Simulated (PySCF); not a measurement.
**One shape, several levels: PO2 (phosphorus dioxide)**

Aim: a comparison of 6 runs (U-revPBE/def2-TZVPP, UB3LYP/def2-TZVPP, UM06-2X/def2-TZVPP, UM06-L/def2-TZVPP, USVWN5/def2-TZVPP, UCCSD(T)/def2-TZVPP) of PO2 (phosphorus dioxide). Input form: a Python script.

The results are computed with PySCF 2.14.0.

1 further run of the same task is left out (set aside as unsound or not needed). Runs told in other sessions of the task aren't counted.

### 1 The system as given

PO2: 3 atoms, total charge 0, spin state doublet. SMILES: `[O]P=O`. One bond was lengthened or shortened from a relaxed shape.

Bond lengths: O1–P2 1.464 Å, P2–O3 1.903 Å. Angles: O1–P2–O3 123.4°.

### 2 A single-point energy at U-revPBE/def2-TZVPP (run 1)

File job.py:

```python
from pyscf import gto, dft

mol = gto.M(
    atom=[
    ('O', (0.188859, 1.640421, 0.285693)),
    ('P', (-0.546791, 0.491141, -0.244107)),
    ('O', (0.072230, -1.303340, -0.105540)),
],
    verbose=4,
    spin=1,
    max_memory=1860,
    basis='def2-tzvpp',
    charge=0,
)

ks = dft.UKS(mol)
ks.xc = 'revpbe'
ks.grids.level = 5
ks.conv_tol = 1e-10
ks.kernel()
if not ks.converged:
    ks = ks.newton().run(ks.mo_coeff, ks.mo_occ)

energy = ks.e_tot
print('E = %.10f Eh' % energy)
```

The run is started by

```
OMP_NUM_THREADS=1 python job.py
```

Output:

```text
PySCF version 2.14.0

[... 54 lines left out ...]
WARN: HOMO -0.298499727439399 >= LUMO -0.298499727439413
[... 66 lines left out ...]
converged SCF energy = -491.712209649947  <S^2> = 0.75783421  2S+1 = 2.0078189
E = -491.7122096499 Eh
```

Wall time 24 s (1 thread of Arm Neoverse V2, shared host); peak memory 0.53 GiB.

### 3 A single-point energy at UB3LYP/def2-TZVPP (run 2)

File run.py:

```python
from pyscf import gto, dft

molecule = gto.M(
    atom='''
O        0.188859       1.640421       0.285693
P       -0.546791       0.491141      -0.244107
O        0.072230      -1.303340      -0.105540
''',
    max_memory=1860,
    charge=0,
    spin=1,
    verbose=3,
    basis='def2-tzvpp',
)

mf = dft.UKS(molecule, xc='b3lyp')
mf.grids.level = 5
mf.conv_tol = 1e-10
mf.kernel()
if not mf.converged:
    mf = mf.newton().run(mf.mo_coeff, mf.mo_occ)

e_tot = mf.e_tot
print('E = %.10f Eh' % e_tot)
```

The run is started by

```
OMP_NUM_THREADS=1 python run.py
```

Output:

```text
WARN: HOMO -0.312230400103708 >= LUMO -0.312230400103701

converged SCF energy = -491.828208852392  <S^2> = 0.75935261  2S+1 = 2.0093308
E = -491.8282088524 Eh
```

Run time: 31 s. Hardware: 1 thread of Arm Neoverse V2, shared host; peak memory 0.53 GiB.

Runs 3 to 5 aren't shown in full; the table further down has their settings and results.

### 4 The energy at UCCSD(T)/def2-TZVPP (run 6)

File job.py:

```python
from pyscf import gto, cc

mol = gto.Mole()
mol.atom = [
    ('O', (0.188859, 1.640421, 0.285693)),
    ('P', (-0.546791, 0.491141, -0.244107)),
    ('O', (0.072230, -1.303340, -0.105540)),
]
mol.verbose = 3
mol.max_memory = 1860
mol.spin = 1
mol.basis = 'def2-tzvpp'
mol.build()

calc0 = mol.UHF()
calc0.conv_tol = 1e-10
calc0.kernel()
if not calc0.converged:
    calc0 = calc0.newton().run(calc0.mo_coeff, calc0.mo_occ)

mycc = cc.CCSD(calc0, frozen=7)
mycc.kernel()
e_t = mycc.ccsd_t()
energy = mycc.e_tot + e_t
print('Final energy', energy)
```

The run is started by

```
OMP_NUM_THREADS=1 python job.py
```

Output:

```text
converged SCF energy = -490.485562185838  <S^2> = 0.77757089  2S+1 = 2.0273834
E(UCCSD) = -491.0666475687656  E_corr = -0.5810853829272049
UCCSD(T) correction = -0.0294526988458656
Final energy -491.09610026761146
```

It took 4.5 min on 1 thread of Arm Neoverse V2, shared host; peak memory 4 GiB.

### 5 Overview of the runs

```csv
run,level,integration grid,frozen core orbitals,energy (Eh),dipole moment (D) of the reference,HOMO energy (eV),LUMO energy (eV),wall time
1,U-revPBE/def2-TZVPP,5,–,-491.712210,1.64,-7.49,-6.37,24 s
2,UB3LYP/def2-TZVPP,5,–,-491.828209,1.68,-8.67,-5.30,31 s
3,UM06-2X/def2-TZVPP,5,–,-491.724137,1.73,-10.15,-3.32,1.7 min
4,UM06-L/def2-TZVPP,5,–,-491.780258,1.52,-7.65,-5.77,68 s
5,USVWN5/def2-TZVPP,5,–,-489.501105,1.87,-7.74,-7.02,23 s
6,UCCSD(T)/def2-TZVPP,–,7,-491.096100,1.81,-11.90,0.27,4.5 min
```

### 6 Summary of results

```
                                                         quantity          value
                                              run 6: total energy  -491.09610 Eh
                      run 6: dipole moment (Hartree–Fock density)         1.81 D
run 6: HOMO energy (Hartree–Fock orbitals) (highest over α and β)      -11.90 eV
 run 6: LUMO energy (Hartree–Fock orbitals) (lowest over α and β)        0.27 eV
               run 6: correlation energy (7 core orbitals frozen)     -610.5 mEh
                                            run 6: (T) correction     -29.45 mEh
                         run 6: ⟨S²⟩ of the reference determinant          0.778
                                             run 6: T1 diagnostic          0.036
```

In words: Over runs 1, 2, 3, 4, 5 the dipole moment (its size) runs from 1.52 D (UM06-L/def2-TZVPP) to 1.87 D (USVWN5/def2-TZVPP). Totals of different functionals can't be ranked against each other. All runs together took 8.7 min, the longest 4.5 min.
